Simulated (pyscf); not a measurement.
HO–Si(F)(O–SiH₃)–O–SiH₃ + hydrogen fluoride (HF) + water (H₂O) -> F–Si(F)(O–SiH₃)–O–SiH₃ + water (H₂O) + water (H₂O), a multi-bond step (singlet surface; O–Si, F–H, H–O broken, F–Si, H–O, H–O formed). Structures and frequencies: ωB97X-D3(BJ)/def2-SVP in PySCF. The separated product F–Si(F)(O–SiH₃)–O–SiH₃ keeps two small imaginary modes (27i and 23i cm⁻¹), so it is not quite a minimum and the reaction energies carry that flaw. Energies in kJ/mol from the separated reactants.

Small-basis levels: PySCF, no dispersion term, spherical d functions, no counterpoise correction. The saddle joins three molecules, so basis-set superposition pulls its energy down against the separated reactants in small bases; those barriers show the basis as much as the method. AM1 to PM7: differences of heats of formation from MOPAC, which are fitted to 298 K values and so differ in kind from electronic energies by zero-point and thermal terms. GFN2-xTB: tblite. Cost: rough CPU time at the saddle relative to B3LYP/6-31G*, from one job on a shared machine. Such times carry noise and depend on the number of SCF cycles, so the 2 for PBE doesn't show that PBE costs more than B3LYP in general.

```
level                   barrier  reaction energy        cost
----------------------  -------  ---------------  ----------
HF/STO-3G                 -40.8            -14.4        0.04
MP2/6-31G*                -69.6            -54.3         0.2
PBE/6-31G*               -119.4            -60.4           2
B3LYP/STO-3G             -280.5            -33.5         0.5
B3LYP/LANL2DZ             -95.6            -26.0         0.6
GFN2-xTB                   -6.0            -59.2           –
AM1                       121.8            -95.8           –
PM6                        45.6            -85.4           –
PM7                       110.7            -82.6           –
ωB97M-D3(BJ)/def2-TZVP    -16.7            -37.5           –
```

Against the last row the barrier runs from -263.8 (B3LYP/STO-3G) to +138.6 kJ/mol (AM1). ωB97M-D3(BJ)/def2-TZVP has limits of its own. On the reactant side the descent ends in a bound adduct, 75.5 kJ/mol under the separated species and 60.7 kJ/mol under the saddle at ωB97X-D3(BJ)/def2-TZVP. On the product side the descent ends in an adduct with a O–Si contact (not fully relaxed), 42.0 kJ/mol under the separated species and 61.7 kJ/mol under the saddle at ωB97X-D3(BJ)/def2-TZVP. At ωB97M-D3(BJ) the saddle lies under the separated reactants, which points to a path from their complex (located at ωB97X-D3(BJ) alone). What is counted as broken (O–Si) persists as a longer contact in the product adduct; parting that adduct is a step of its own. This is the saddle that the search found; another between the same sides may lie lower.
